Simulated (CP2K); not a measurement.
# GFN1-xTB run of BNH6 (B(NH3)H3)

What is the energy difference between two shapes of BNH6 (B(NH3)H3) at GFN1-xTB? 

Program for the calculation: CP2K 2026.2.

5 further runs of the same task are left out: 2 that didn't finish, 3 set aside as unsound or not needed.

### Step 1. The system as given

BNH6: 8 atoms, total charge 0, spin state singlet. As SMILES, `[H]B([H])([H])<-N`. The coordinates come from a GFN2-xTB relaxation.

Bond lengths: B1–N2 1.659 Å, N2–H3 1.013 Å, N2–H4 1.013 Å, N2–H5 1.013 Å, B1–H6 1.191 Å, B1–H7 1.191 Å, B1–H8 1.190 Å. Some angles: B1–N2–H3 108.6°, B1–N2–H4 108.6°, B1–N2–H5 108.6°, N2–B1–H6 105.5°, N2–B1–H7 105.6°, N2–B1–H8 105.6°, H3–N2–H4 110.3°, H3–N2–H5 110.4°, H4–N2–H5 110.3°, H6–B1–H7 113.1°.

### Step 2. Energy and forces at GFN1-xTB

Contents of run.inp:

```
&GLOBAL
 PROJECT_NAME run
 RUN_TYPE ENERGY_FORCE
 PRINT_LEVEL MEDIUM
&END GLOBAL

&FORCE_EVAL
 METHOD QS
 &DFT
  CHARGE 0
  MULTIPLICITY 1
  # Quickstep
  &QS
   METHOD XTB
   EPS_DEFAULT 1.0E-10
   &XTB
    GFN_TYPE 1
    CHECK_ATOMIC_CHARGES F
   &END XTB
  &END QS
  &POISSON
   PERIODIC NONE
   POISSON_SOLVER ANALYTIC
  &END POISSON
  # SCF settings
  &SCF
   SCF_GUESS ATOMIC
   EPS_SCF 1.0E-07
   MAX_SCF 100
   ADDED_MOS 2
   &DIAGONALIZATION
    ALGORITHM STANDARD
   &END DIAGONALIZATION
   &MIXING
    METHOD BROYDEN_MIXING
    ALPHA 0.3
    NBUFFER 8
   &END MIXING
   &SMEAR ON
    METHOD FERMI_DIRAC
    ELECTRONIC_TEMPERATURE [K] 300
   &END SMEAR
  &END SCF
  &PRINT
   &MOMENTS
    PERIODIC F
    REFERENCE COM
    MAX_MOMENT 1
   &END MOMENTS
   &MO ON
    ENERGIES T
    OCCUPATION_NUMBERS T
    NDIGITS 6
    &EACH
     QS_SCF 0
    &END EACH
    ADD_LAST NUMERIC
   &END MO
   &HIRSHFELD OFF
   &END HIRSHFELD
  &END PRINT
 &END DFT
 # structure
 &SUBSYS
  &CELL
   ABC [angstrom] 18.1 18 18.3
   PERIODIC NONE
  &END CELL
  &COORD
   UNIT bohr
   B     -0.0041574     0.0056125    -1.5697766
   N      0.0040251    -0.0057448     1.5646176
   H     -1.8066916     0.0650822     2.1798180
   H      0.9747774     1.5253113     2.1783251
   H      0.8496020    -1.6141096     2.1658907
   H      2.1606184    -0.0606413    -2.1785519
   H     -1.0299196     1.9183744    -2.1634719
   H     -1.1482354    -1.8338847    -2.1768322
  &END COORD
  &TOPOLOGY
   &CENTER_COORDINATES
   &END CENTER_COORDINATES
  &END TOPOLOGY
 &END SUBSYS
 # extra output
 &PRINT
  &FORCES ON
  &END FORCES
 &END PRINT
&END FORCE_EVAL
```

On the command line:

```
$ OMP_NUM_THREADS=1 cp2k.psmp -i run.inp -o run.out
```

The log of the run:

```text
CP2K| version string:                                       CP2K version 2026.2
[...]
 GLOBAL| Method name                                                        CP2K
[...]
 GLOBAL| Run type                                                   ENERGY_FORCE
[...]
                             - Atoms:                                          8
[...]
                             - Spherical basis functions:                     20
[...]
 Number of electrons:                                                         14
[...]
     1 NoMix/Diag. 0.30E+00    0.0     0.11509996        -7.8112854925 -7.81E+00
[...]
    17 Broy./Diag. 0.30E+00    0.0     0.00000004        -7.8223814117 -4.09E-07
  *** SCF run converged in    17 steps ***
[...]
  Fermi energy:                                                -0.21253655591418
[...]
 TB_DIPOLE| Moment [Debye]          0.01213457      -0.01652947       4.43698387
 TB_DIPOLE| Derivative [a.u.]       0.00000000       0.00000000       0.00000000
[...]
 ENERGY| Total FORCE_EVAL ( QS ) energy [hartree]             -7.822381416156176
 FORCES| Atomic forces [hartree/bohr]
 FORCES|   Atom     x               y               z               |f|
 FORCES|      1 -4.35752344E-05  9.74986399E-05  6.93360895E-04   7.01536967E-04
 FORCES|      2  1.19031155E-04  1.07813509E-05 -2.01871837E-03   2.02225333E-03
 FORCES|      3  4.39163757E-03 -2.41434595E-04 -3.94827726E-04   4.41595518E-03
 FORCES|      4 -2.39069942E-03 -3.78280285E-03 -4.52416107E-04   4.49774626E-03
 FORCES|      5 -2.13621056E-03  4.00505239E-03 -3.79109264E-04   4.55494940E-03
 FORCES|      6  5.11084928E-03 -1.68581878E-04  8.18425561E-04   5.17870840E-03
 FORCES|      7 -2.35046903E-03  4.43124014E-03  8.90646709E-04   5.09449167E-03
 FORCES|      8 -2.70056376E-03 -4.35175320E-03  8.42638304E-04   5.19045661E-03
 FORCES| Sum    -8.37004077E-17  4.16333634E-16  2.58690638E-16
 FORCES| Total atomic force                                       4.97252752E-16
[...]
```

Run time: 1.1 s. Hardware: 1 thread of AMD EPYC 7R43 (Zen 3), shared host; peak memory 0.19 GiB.

### Step 3. The distorted shape, same level

Contents of gas.inp:

```
&global
    project gas
    run_type ENERGY_FORCE
    print_level MEDIUM
&end global
&force_eval
    method Quickstep
    &dft
        charge 0
        multiplicity 1
        &qs
            method XTB
            eps_default 1.0E-10
            &xtb
                gfn_type 1
                check_atomic_charges F
            &end xtb
        &end qs
        &poisson
            periodic NONE
            poisson_solver ANALYTIC
        &end poisson
        &scf
            scf_guess ATOMIC
            eps_scf 1.0E-07
            max_scf 100
            added_mos 2
            &diagonalization
                algorithm STANDARD
            &end diagonalization
            &mixing
                method BROYDEN_MIXING
                alpha 0.3
                nbuffer 8
            &end mixing
            &smear ON
                method FERMI_DIRAC
                electronic_temperature [K] 300
            &end smear
        &end scf
        &print
            &moments
                periodic F
                reference COM
                max_moment 1
            &end moments
            &mo ON
                energies T
                occupation_numbers T
                ndigits 6
                &each
                    qs_scf 0
                &end each
                add_last NUMERIC
            &end mo
            &hirshfeld OFF
            &end hirshfeld
        &end print
    &end dft
    &subsys
        &cell
            abc [angstrom] 18.1 18 18.5
            periodic NONE
        &end cell
        &coord
            UNIT bohr
            B      0.1865953    -0.1193589    -1.4761369
            N     -0.1377780    -0.0689542     1.4858350
            H     -1.7819683     0.0017574     2.4740276
            H      1.0837938     1.5140750     2.2096095
            H      0.7900378    -1.8852153     2.2561251
            H      2.1504271    -0.1151410    -2.1264049
            H     -1.0138985     1.7716315    -2.1824390
            H     -1.2056793    -1.9288397    -2.1671266
        &end coord
        &topology
            &center_coordinates
            &end center_coordinates
        &end topology
    &end subsys
    &print
        &forces ON
        &end forces
    &end print
&end force_eval
```

On the command line:

```
$ OMP_NUM_THREADS=1 cp2k.psmp -i gas.inp > gas.out 2>&1
```

The log of the run:

```text
CP2K| version string:                                       CP2K version 2026.2
[...]
 GLOBAL| Method name                                                        CP2K
[...]
 GLOBAL| Run type                                                   ENERGY_FORCE
[...]
                             - Atoms:                                          8
[...]
                             - Spherical basis functions:                     20
[...]
 Number of electrons:                                                         14
[...]
     1 NoMix/Diag. 0.30E+00    0.0     0.16591380        -7.7724647355 -7.77E+00
[...]
    24 Broy./Diag. 0.30E+00    0.0     0.00000010        -7.7879553817 -3.52E-08
  *** SCF run converged in    24 steps ***
[...]
  Fermi energy:                                                -0.22579202143615
[...]
 TB_DIPOLE| Moment [Debye]          0.32964430      -0.02978538       4.79808904
 TB_DIPOLE| Derivative [a.u.]       0.00000000       0.00000000       0.00000000
[...]
 ENERGY| Total FORCE_EVAL ( QS ) energy [hartree]             -7.787955290837589
 FORCES| Atomic forces [hartree/bohr]
 FORCES|   Atom     x               y               z               |f|
 FORCES|      1 -9.47113412E-02  1.70239860E-03 -1.69620856E-02   9.62333033E-02
 FORCES|      2  8.36902180E-02 -1.86754489E-02  7.63711199E-02   1.14827579E-01
 FORCES|      3 -2.26945368E-03  4.08167094E-03 -1.49493945E-02   1.56618918E-02
 FORCES|      4 -3.74257339E-02 -4.75199548E-02 -1.94424592E-02   6.35361384E-02
 FORCES|      5 -2.76443210E-02  6.06725516E-02 -2.52355050E-02   7.12895344E-02
 FORCES|      6  5.23257386E-02 -3.97606840E-03 -7.94317435E-03   5.30743446E-02
 FORCES|      7  9.09789337E-03 -3.20895082E-03  3.27866872E-03   1.01891461E-02
 FORCES|      8  1.69369999E-02  6.92380178E-03  4.88282994E-03   1.89378728E-02
 FORCES| Sum    -8.32667268E-17 -1.76941795E-16  5.89805982E-17
 FORCES| Total atomic force                                       2.04255863E-16
[...]
```

It took 1.1 s on 1 thread of AMD EPYC 7R43 (Zen 3), shared host; peak memory 0.19 GiB.

### Step 4. Summary of results

At GFN1-xTB:

```
                                                  quantity         value
                                 first shape: total energy   -7.82238 Eh
    first shape: dipole moment (from atomic charges alone)        4.44 D
                                  first shape: HOMO energy     -10.93 eV
                                  first shape: LUMO energy      -4.87 eV
                                first shape: HOMO–LUMO gap       6.06 eV
                            first shape: dispersion energy  -3.62 kJ/mol
                     first shape: largest force on an atom    0.267 eV/Å
                             distorted shape: total energy   -7.78796 Eh
distorted shape: dipole moment (from atomic charges alone)        4.81 D
                              distorted shape: HOMO energy     -10.47 eV
                              distorted shape: LUMO energy      -5.23 eV
                            distorted shape: HOMO–LUMO gap       5.24 eV
                        distorted shape: dispersion energy  -3.63 kJ/mol
                 distorted shape: largest force on an atom    5.905 eV/Å
                    energy change with the atoms displaced      0.937 eV
```

What this shows: With the atoms displaced the energy rises by 0.94 eV (90.4 kJ/mol). The first shape isn't relaxed at this level, so the change isn't measured from a minimum. The largest force (first shape) is 0.27 eV/Å: the shape isn't a stationary point for this species at this level. The dipole (first shape) comes from point charges on the atoms alone, without atomic dipoles, so it is partial. The dipole (distorted shape) comes from point charges on the atoms alone, without atomic dipoles, so it is partial.
